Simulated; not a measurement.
A nudged elastic band was laid between two geometries of CH$_{4}$BF (7 atoms, charge 0, multiplicity 1).

Computed with RKS PBE0-D4/def2-SVP.

* movable images: 7
* climbing image: yes
* spring: 5.0 eV/Å²
* optimiser: quadratic models (default)
* start path: through a guess of the saddle point
* force threshold: 0.05 eV/Å
* iteration limit: 60
* end points: relaxed

Initial state:

```xyz
7
Properties=species:S:1:pos:R:3
B 0.124 0.001 0.118
H 0.140 -0.001 1.332
F 1.309 -0.005 -0.478
C -1.188 0.006 -0.720
H -1.770 -0.902 -0.481
H -1.828 0.850 -0.412
H -1.025 0.050 -1.806
```

Final state:

```xyz
7
Properties=species:S:1:pos:R:3
B -0.306 0.007 -0.186
H 1.426 0.000 0.683
F 2.281 -0.011 1.095
C -1.660 0.002 -0.881
H -2.206 -0.926 -0.632
H -2.255 0.872 -0.550
H -1.519 0.056 -1.976
```

(1) What changes between the two ends?

(2) What energy profile does the band end with?

(3) What is the geometry of the highest image?

The band took 16 iterations and roughly 2.7 core-minutes.

Answers

(1) Bonds broken: B1–H2, B1–F3. Bonds formed: H2–F3. CH4BF becomes CH3B + FH.

(2) It converged. The highest image is number 4 of 0 to 8, 4.95 eV above the first end and 0.12 eV above the last; the last end lies 4.83 eV above the first. Neighbouring images differ by up to 2.5 eV, so the band resolves the path poorly. A vibrational analysis at the climbing image gives 2 clearly imaginary modes (587i, 109i cm⁻¹): a point of higher order, so a lower path passes nearby. The orbitals stay closed-shell, which can raise the energy where a bond breaks towards radicals; this wasn't checked here.

```
image  path coordinate (Å)  energy (eV)  B1–H2 (Å)  B1–F3 (Å)  H2–F3 (Å)
    0                 0.00         0.00       1.21       1.33       2.15
    1                 0.40         0.20       1.21       1.33       2.03
    2                 0.80         1.44       1.19       1.42       1.70
    3                 1.20         3.99       1.24       1.71       1.37
    4                 1.60         4.95       1.48       2.03       1.06
    5                 2.14         4.86       1.77       2.49       0.97
    6                 2.68         4.85       1.85       2.69       0.96
    7                 3.22         4.84       1.91       2.82       0.95
    8                 3.75         4.83       1.94       2.89       0.95
```

(3) 
```xyz
7
Properties=species:S:1:pos:R:3
B -0.466 -0.003 0.509
H 0.969 -0.003 0.858
F 1.484 0.002 -0.071
C -1.372 0.002 -0.722
H -1.995 -0.911 -0.701
H -2.055 0.867 -0.655
H -0.805 0.044 -1.665
```

The run took 2.7 min on 1 thread of Arm Neoverse V1 (shared host), peak memory 0.11 GiB.
